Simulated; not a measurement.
Relaxation of O2 (multiplicity 5; pre-relaxed with r2SCANh/def2-TZVP). Method: frozen-core CCSD(T)/def2-TZVP, unrestricted.

Input:
```yaml
crystal:
  periodic: [false, false, false]
  atoms:
    - { symbol: O, position_ang: [0.936379, -0.030631, -0.025196] }
    - { symbol: O, position_ang: [-0.936379, 0.030631, 0.025196] }
basis:
  gaussian: { orbitals: def2-TZVP }
correlation:
  method: ccsd_t
scf:
  omitted_lower_state_checks: [cluster_reference, increment]
magnetization:
  spin_polarized: true
  initial_magnetization: 4
relax:
  f_tol: 0.004
  max_steps: 150
  escape_saddle: false
```

Output:

```
[...]
perturbative tasks: 9800 of 19600
perturbative tasks: 10780 of 19600
perturbative tasks: 11760 of 19600
perturbative tasks: 12740 of 19600
perturbative tasks: 13720 of 19600
perturbative tasks: 14700 of 19600
perturbative tasks: 15680 of 19600
perturbative tasks: 16660 of 19600
perturbative tasks: 17640 of 19600
perturbative tasks: 18620 of 19600
perturbative correction -0.15672135 eV, -0.0057594034 hartree
the calculation of the forces begins
densities: 0.37 GiB planned
the multipliers restart with 30 DIIS vectors
relax step   6: F+E_penalty+E_count = -4080.45775372 eV  Δ(F+E_penalty+E_count) = -7.285e-5 eV  max|allowed force component| = 2.312e-3 eV/Å  Δτ_max = 0.0116 Å  (38 SCF iters, accepted)
these checks for a lower state are left out or cut short: starts, cluster_reference, orbital_swaps, neighbouring_geometries, increment
integrals: 0.04 GiB planned
424 factors; integrals over basis functions are off by at most 1.1e-3 eV
mean field: 0.10 GiB planned
mean field -4071.67452436 eV, -149.6312788900 hartree, gradient 1.7e-6 eV, S^2 6.016876; 0 other end points of the search recorded, 0 dependent functions left out
2 core orbitals not correlated
reference -4071.67452436 eV, -149.6312788900 hartree; 8, 4 occupied and 52, 56 virtual orbitals, 424 factors
densities: 0.27 GiB planned
second order -7.72194043 eV of doubles, -0.00000000 eV of singles
coupled cluster: 0.20 GiB planned
cycle   1  -8.42624054 eV  change   -7.0e-1 eV  update   3.9e-2  0.09 s
cycle   2  -8.61277900 eV  change   -1.9e-1 eV  update   1.4e-2  0.08 s
cycle   3  -8.62575627 eV  change   -1.3e-2 eV  update   5.1e-3  0.09 s
cycle   4  -8.62524520 eV  change    5.1e-4 eV  update   2.2e-3  0.08 s
cycle   5  -8.62578518 eV  change   -5.4e-4 eV  update   1.0e-3  0.08 s
cycle   6  -8.62640484 eV  change   -6.2e-4 eV  update   3.2e-4  0.08 s
cycle   7  -8.62640444 eV  change    4.0e-7 eV  update   2.0e-4  0.09 s
cycle   8  -8.62635063 eV  change    5.4e-5 eV  update   1.3e-4  0.08 s
cycle   9  -8.62635741 eV  change   -6.8e-6 eV  update   8.3e-5  0.09 s
cycle  10  -8.62637738 eV  change   -2.0e-5 eV  update   3.5e-5  0.08 s
cycle  11  -8.62638555 eV  change   -8.2e-6 eV  update   1.9e-5  0.08 s
cycle  12  -8.62638422 eV  change    1.3e-6 eV  update   8.1e-6  0.09 s
cycle  13  -8.62638158 eV  change    2.6e-6 eV  update   3.4e-6  0.09 s
cycle  14  -8.62637951 eV  change    2.1e-6 eV  update   1.0e-6  0.08 s
cycle  15  -8.62637878 eV  change    7.3e-7 eV  update   3.1e-7  0.09 s
cycle  16  -8.62637841 eV  change    3.7e-7 eV  update   1.4e-7  0.08 s
cycle  17  -8.62637839 eV  change    2.1e-8 eV  update   6.6e-8  0.08 s
cycle  18  -8.62637836 eV  change    2.9e-8 eV  update   3.1e-8  0.08 s
cycle  19  -8.62637834 eV  change    2.3e-8 eV  update   1.6e-8  0.08 s
cycle  20  -8.62637834 eV  change  -9.1e-11 eV  update   9.3e-9  0.08 s
cycle  21  -8.62637833 eV  change    3.7e-9 eV  update   7.2e-9  0.08 s
cycle  22  -8.62637833 eV  change    2.5e-9 eV  update   5.5e-9  0.09 s
cycle  23  -8.62637833 eV  change  -1.9e-10 eV  update   5.0e-9  0.08 s
cycle  24  -8.62637833 eV  change  -1.8e-10 eV  update   4.6e-9  0.08 s
cycle  25  -8.62637833 eV  change    1.5e-9 eV  update   4.4e-9  0.09 s
perturbative tasks: 0 of 19600
perturbative tasks: 980 of 19600
perturbative tasks: 1960 of 19600
perturbative tasks: 2940 of 19600
perturbative tasks: 3920 of 19600
perturbative tasks: 4900 of 19600
perturbative tasks: 5880 of 19600
perturbative tasks: 6860 of 19600
perturbative tasks: 7840 of 19600
perturbative tasks: 8820 of 19600
perturbative tasks: 9800 of 19600
perturbative tasks: 10780 of 19600
perturbative tasks: 11760 of 19600
perturbative tasks: 12740 of 19600
perturbative tasks: 13720 of 19600
perturbative tasks: 14700 of 19600
perturbative tasks: 15680 of 19600
perturbative tasks: 16660 of 19600
perturbative tasks: 17640 of 19600
perturbative tasks: 18620 of 19600
perturbative correction -0.15688439 eV, -0.0057653951 hartree
the calculation of the forces begins
densities: 0.37 GiB planned
the multipliers restart with 30 DIIS vectors
relax step   7: F+E_penalty+E_count = -4080.45778708 eV  Δ(F+E_penalty+E_count) = -3.336e-5 eV  max|allowed force component| = 3.917e-4 eV/Å  Δτ_max = 0.0166 Å  (38 SCF iters, accepted)
these checks for a lower state are left out or cut short: cluster_reference, increment
integrals: 0.04 GiB planned
424 factors; integrals over basis functions are off by at most 1.1e-3 eV
mean field: 0.10 GiB planned
mean field evaluation 288: about -4066.3467 eV, gradient 3.0e0 eV
mean field evaluation 320: about -4071.6513 eV, gradient 8.1e-3 eV
mean field evaluation 352: about -4071.6078 eV, gradient 5.9e-6 eV
mean field evaluation 384: about -4071.6729 eV, gradient 1.5e-2 eV
mean field evaluation 416: about -4071.6704 eV, gradient 8.3e-2 eV
mean field evaluation 448: about -4071.6683 eV, gradient 1.0e-1 eV
mean field evaluation 480: about -4071.6513 eV, gradient 1.8e-4 eV
mean field evaluation 512: about -4071.5742 eV, gradient 5.8e0 eV
mean field evaluation 544: about -4071.6704 eV, gradient 4.3e-2 eV
mean field evaluation 576: about -4071.6588 eV, gradient 2.4e-3 eV
mean field evaluation 608: about -4066.4437 eV, gradient 2.5e-2 eV
mean field -4071.67452436 eV, -149.6312788900 hartree, gradient 1.7e-6 eV, S^2 6.016876; 25 other end points of the search recorded, 0 dependent functions left out
2 core orbitals not correlated
reference -4071.67452436 eV, -149.6312788900 hartree; 8, 4 occupied and 52, 56 virtual orbitals, 424 factors
densities: 0.27 GiB planned
second order -7.72194043 eV of doubles, -0.00000000 eV of singles
coupled cluster: 0.20 GiB planned
cycle   1  -8.42624054 eV  change   -7.0e-1 eV  update   3.9e-2  0.09 s
cycle   2  -8.61277900 eV  change   -1.9e-1 eV  update   1.4e-2  0.08 s
cycle   3  -8.62575627 eV  change   -1.3e-2 eV  update   5.1e-3  0.09 s
cycle   4  -8.62524520 eV  change    5.1e-4 eV  update   2.2e-3  0.07 s
cycle   5  -8.62578518 eV  change   -5.4e-4 eV  update   1.0e-3  0.07 s
cycle   6  -8.62640484 eV  change   -6.2e-4 eV  update   3.2e-4  0.08 s
cycle   7  -8.62640444 eV  change    4.0e-7 eV  update   2.0e-4  0.08 s
cycle   8  -8.62635063 eV  change    5.4e-5 eV  update   1.3e-4  0.08 s
cycle   9  -8.62635741 eV  change   -6.8e-6 eV  update   8.3e-5  0.08 s
cycle  10  -8.62637737 eV  change   -2.0e-5 eV  update   3.5e-5  0.09 s
cycle  11  -8.62638554 eV  change   -8.2e-6 eV  update   1.9e-5  0.09 s
cycle  12  -8.62638421 eV  change    1.3e-6 eV  update   8.1e-6  0.09 s
cycle  13  -8.62638159 eV  change    2.6e-6 eV  update   3.4e-6  0.08 s
cycle  14  -8.62637950 eV  change    2.1e-6 eV  update   1.0e-6  0.08 s
cycle  15  -8.62637881 eV  change    7.0e-7 eV  update   3.1e-7  0.08 s
cycle  16  -8.62637842 eV  change    3.8e-7 eV  update   1.4e-7  0.08 s
cycle  17  -8.62637840 eV  change    2.5e-8 eV  update   6.5e-8  0.08 s
cycle  18  -8.62637835 eV  change    4.5e-8 eV  update   3.0e-8  0.08 s
cycle  19  -8.62637834 eV  change    8.3e-9 eV  update   1.5e-8  0.08 s
cycle  20  -8.62637834 eV  change    6.4e-9 eV  update   9.5e-9  0.08 s
cycle  21  -8.62637833 eV  change    3.4e-9 eV  update   7.1e-9  0.08 s
cycle  22  -8.62637834 eV  change   -8.5e-9 eV  update   5.8e-9  0.08 s
cycle  23  -8.62637834 eV  change   -2.2e-9 eV  update   4.9e-9  0.08 s
cycle  24  -8.62637834 eV  change    3.2e-9 eV  update   4.8e-9  0.08 s
cycle  25  -8.62637834 eV  change   7.2e-10 eV  update   4.3e-9  0.08 s
perturbative tasks: 0 of 19600
perturbative tasks: 980 of 19600
perturbative tasks: 1960 of 19600
perturbative tasks: 2940 of 19600
perturbative tasks: 3920 of 19600
perturbative tasks: 4900 of 19600
perturbative tasks: 5880 of 19600
perturbative tasks: 6860 of 19600
perturbative tasks: 7840 of 19600
perturbative tasks: 8820 of 19600
perturbative tasks: 9800 of 19600
perturbative tasks: 10780 of 19600
perturbative tasks: 11760 of 19600
perturbative tasks: 12740 of 19600
perturbative tasks: 13720 of 19600
perturbative tasks: 14700 of 19600
perturbative tasks: 15680 of 19600
perturbative tasks: 16660 of 19600
perturbative tasks: 17640 of 19600
perturbative tasks: 18620 of 19600
perturbative correction -0.15688439 eV, -0.0057653951 hartree
the calculation of the forces begins
densities: 0.37 GiB planned
the multipliers restart with 30 DIIS vectors
Total energy: -4080.45778709 eV, -149.9540578418 hartree
Atom 0 at     1.507853    -0.049325    -0.040573 Å, force     0.000392    -0.000013    -0.000011 eV/Å
Atom 1 at    -1.507853     0.049325     0.040573 Å, force    -0.000392     0.000013     0.000011 eV/Å
Dipole moment:    -0.015109     0.000494     0.000407 e Å
Checks for a lower state left out: cluster_reference, increment
```

Vibrations at the relaxed geometry, end of the output:

```
perturbative tasks: 2940 of 19600
perturbative tasks: 3920 of 19600
perturbative tasks: 4900 of 19600
perturbative tasks: 5880 of 19600
perturbative tasks: 6860 of 19600
perturbative tasks: 7840 of 19600
perturbative tasks: 8820 of 19600
perturbative tasks: 9800 of 19600
perturbative tasks: 10780 of 19600
perturbative tasks: 11760 of 19600
perturbative tasks: 12740 of 19600
perturbative tasks: 13720 of 19600
perturbative tasks: 14700 of 19600
perturbative tasks: 15680 of 19600
perturbative tasks: 16660 of 19600
perturbative tasks: 17640 of 19600
perturbative tasks: 18620 of 19600
perturbative correction -0.15687174 eV, -0.0057649300 hartree
the calculation of the forces begins
densities: 0.37 GiB planned
the multipliers restart with 30 DIIS vectors
Total energy: -4080.45779575 eV, -149.9540581603 hartree
Atom 0 at     1.507853    -0.049325    -0.040573 Å, force     0.000447    -0.000015    -0.000012 eV/Å
Atom 1 at    -1.507853     0.049325     0.040573 Å, force    -0.000447     0.000015     0.000012 eV/Å
Dipole moment:    -0.015109     0.000494     0.000407 e Å
Vibrations: 55.06 cm⁻¹, zero-point energy 0.003414 eV
Checks for a lower state left out: cluster_reference, increment
```

Outcome: it ends as a complex of O + O (closest contact O1···O2 3.0 Å); minimum of the loosely bound pieces. Which piece holds the spin is not read from the run. Distances between the pieces and their soft modes are only loosely converged. At this level the state lies 4.92 eV above the end found at multiplicity 3. <S²> of the reference = 6.02. The unrestricted reference breaks inversion symmetry, leaving the two O atoms inequivalent: the small dipole in the output comes from this, and a state of O2 with the full symmetry has none. Bonds are judged by distance (1.2 times the sum of covalent radii, 1.32 for bridging hydrogen, 1.5 where pieces are held stiffly; atoms across a flat four-ring of two O, N, S or halogen bridges, and doubly bridged s-block atoms, are not joined). Atom labels in these lines count from 1, the log counts from 0.
